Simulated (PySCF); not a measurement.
Species: C₂H₄N, charge 0, multiplicity 2. It need not be the lowest isomer of its formula. SMILES: [CH]1CN1
Coordinates optimised at B3LYP-D3(BJ)/def2-TZVP (unnamed code):
```
C
H 1 1.0833
H 1 1.0868 2 114.94
C 1 1.4618 2 120.74 3 -154.50
H 4 1.0822 1 130.72 2 143.09
N 4 1.3905 5 126.76 1 -83.72
H 6 1.0168 4 117.12 5 15.52
```
Charge 0, spin multiplicity 2.

Dispersion corrections to the total energy (kcal/mol) from the dftd3 and dftd4 libraries through PySCF: D3(BJ) without and D4 with the three-body term, each with the damping fitted for the functional named.

```
functional  D3(BJ)     D4
----------  ------  -----
TPSSh        -2.31  -2.30
BHLYP          [?]  -1.97
B2PLYP       -1.56  -1.29
BP86         -3.05  -2.34
BLYP         -4.45    [?]
r2SCAN       -0.53  -0.44
PW6B95         [?]  -1.70
```

Problem. Fill in the missing entries.

Solution. 
- BHLYP, D3(BJ): -2.69
- BLYP, D4: -4.42
- PW6B95, D3(BJ): -0.87
